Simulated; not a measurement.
**Bulk modulus of antifluorite Na2Se at several levels of theory**

No measured value is used here.

| level (code) | value (GPa) | cell (Å³/atom) |
|---|---|---|
| LDA | ___ | 24.44 |
| PBE | 23.9 | 26.77 |
| PBEsol | 25.2 | 25.88 |
| r²SCAN | 26.2 | 26.00 |
| HSE06 | 25.5 | 26.21 |
| PBE0 | 25.6 | 26.20 |
| Hartree–Fock | ___ | 27.85 |

Fill in the missing entries.


- LDA, value (GPa): 28.7
- Hartree–Fock, value (GPa): 23.6

Each level is taken at its own relaxed cell. Cutoffs and k meshes differ between the levels. The program's density-functional and Hartree–Fock values are scalar-relativistic unless marked +SOC, with PAW data made under PBE.
